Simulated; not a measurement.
A run for the program: R-r2SCAN/def2-TZVPPD on H2S (SMILES S). Files ending in .json are basis or fitting sets from the Basis Set Exchange.

Input:
```yaml
crystal:
  periodic: [false, false, false]
  atoms:
    - {symbol: S, position_ang: [0.26693065, 1.87326823, 0.68986305]}
    - {symbol: H, position_ang: [-1.06393121, 1.85931235, 0.86539823]}
    - {symbol: H, position_ang: [0.24615322, 0.72600221, -0.00715752]}
basis:
  gaussian:
    orbitals: def2-TZVPPD.json
hamiltonian:
  xc: {name: r2SCAN}
scf: {lower_state_search: off}
```

### Question
Give the final energy of this run.

### Answer
-399.3751 hartree.
